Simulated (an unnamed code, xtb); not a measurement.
**Relative energy of two structures of CH2AlB**

Structure I: `B=[CH][Al]`, a singlet. Structure II: a singlet given by its coordinates. Both are isolated molecules in the gas phase, relaxed with B3LYP-D3(BJ)/6-311G**.

I (Å):

```yaml
atoms:
  - { symbol: C, position_ang: [0.2118, 0.7792, 0.0666] }
  - { symbol: Al, position_ang: [-0.7593, -0.4960, 1.2717] }
  - { symbol: B, position_ang: [0.6340, 0.1916, -1.0764] }
  - { symbol: H, position_ang: [0.9116, -0.4891, -1.9871] }
  - { symbol: H, position_ang: [0.2272, 1.7423, 0.5586] }
```

II (Å):

| atom | x (Å) | y (Å) | z (Å) |
| --- | --- | --- | --- |
| C | -1.0443 | -0.9320 | -2.7568 |
| Al | -0.0908 | -0.6018 | -1.2943 |
| B | -1.0636 | 0.3133 | -3.3261 |
| H | -1.1585 | 1.3207 | -3.9201 |
| H | 0.7238 | -0.5261 | 0.0443 |

Close contacts (Å): C1–Al2 1.78, C1–B3 1.37, Al2–B3 2.43, Al2–H5 1.57, B3–H4 1.17.

**Question.** Which of the two would you expect CCSD(T)/def2-TZVPP electronic energies to favour?

**Answer.** Structure I; the calculation gives E(II) − E(I) = +19.4 kcal/mol.

How the difference moves with the method:

| level | geometry | E(II) − E(I) (kcal/mol) | departure from the last row (kcal/mol) | job, with rough time for the two |
| --- | --- | --- | --- | --- |
| GFN2-xTB | GFN2-xTB | +1.1 | −18.2 | optimisation |
| HF/STO-3G | GFN2-xTB | +32.8 | +13.4 | single point, 0.3 s |
| r2SCAN-D4/def2-SVP | GFN2-xTB | +17.2 | −2.2 | single point, 2.6 s |
| B3LYP-D3(BJ)/6-311G** | B3LYP-D3(BJ)/6-311G** | +23.3 | +4.0 | optimisation, 34 s |
| HF/def2-TZVPP | B3LYP-D3(BJ)/6-311G** | +24.6 | +5.2 | part of the CCSD(T) run |
| MP2/def2-TZVPP | B3LYP-D3(BJ)/6-311G** | +15.5 | −3.8 | part of the CCSD(T) run |
| CCSD(T)/def2-TZVPP | B3LYP-D3(BJ)/6-311G** | +19.4 |  | single point, 29 s |

The levels shown agree on the order. The largest departure from CCSD(T)/def2-TZVPP is that of GFN2-xTB, 18.2 kcal/mol.

With harmonic frequencies from B3LYP-D3(BJ)/6-311G** (ideal gas, rigid rotor, one conformer each, 298.15 K, 1 atm): on the last row, ΔE + ΔZPE = +17.6, ΔH = +17.7, ΔG = +17.8 kcal/mol.

The T1 diagnostic of structure I is large, so the coupled-cluster value is less sure. The correlated steps freeze 7 core orbitals. Codes used: unnamed code, xtb 6.7.1; the last row on 1 thread of Intel(R) Xeon(R) Platinum 8259CL CPU @ 2.50GHz (Skylake/Cascade Lake) on a shared host.

Wall-clock times with 5 atoms in the input: unnamed code (10 runs), 0.14 to 49 s each. They ran on one thread of Intel Xeon Platinum 8259CL (Skylake/Cascade Lake). Each time covers all that its run computed. The machines were shared, so the times are rough. The unnamed code was a development build.
